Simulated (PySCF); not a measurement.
Question: Give a CAM-B3LYP/6-31G* geometry of `Nc1ccoc1`.

Answer: 
```xyz
11
C4H5NO angstrom
N      1.6505    0.0206    0.3784
C      0.2639   -0.0128    0.1808
C     -0.5391    1.0859   -0.2772
C     -1.8209    0.6473   -0.2565
O     -1.8886   -0.6264    0.1778
C     -0.6071   -1.0247    0.4394
H      2.0661   -0.9005    0.4436
H      2.1343    0.5602   -0.3289
H     -0.1920    2.0673   -0.5680
H     -2.7611    1.1115   -0.5119
H     -0.4875   -2.0318    0.8055
```

Orientation and origin are arbitrary. Atoms count from 1 in this order. The 6 heavy atoms lie in one plane (0.015 Å rms). N1 (aniline-type nitrogen) is pyramidal (angles 113.2°, 112.8° and 109.5°, sum 335.4°, 0.33 Å off the plane of its three neighbours). The 3 C–C bonds span 1.355 Å (C3–C4, aromatic) to 1.436 Å (C2–C3, aromatic), a spread of 0.081 Å. The 5-membered ring C2–C3–C4–O5–C6 has internal angles of 105.8° to 111.0° (sum 540°, against 540° for a flat polygon); it is planar, 0.00 Å rms from its mean plane, widest ring torsion 0°.

Bonds between heavy atoms (Å): N1–C2 1.401, C2–C3 1.436, C3–C4 1.355, C4–O5 1.347, O5–C6 1.367, C2–C6 1.360.

Computed, not measured: CAM-B3LYP/6-31G* geometry optimisation, gas phase in PySCF.

No frequency check.

Time: 22 s wall; peak memory 0.51 GiB. Hardware: one thread, Arm Neoverse V2 (aarch64), shared host with 192 logical CPUs at a one-minute load of 26. This is the geometry optimisation.
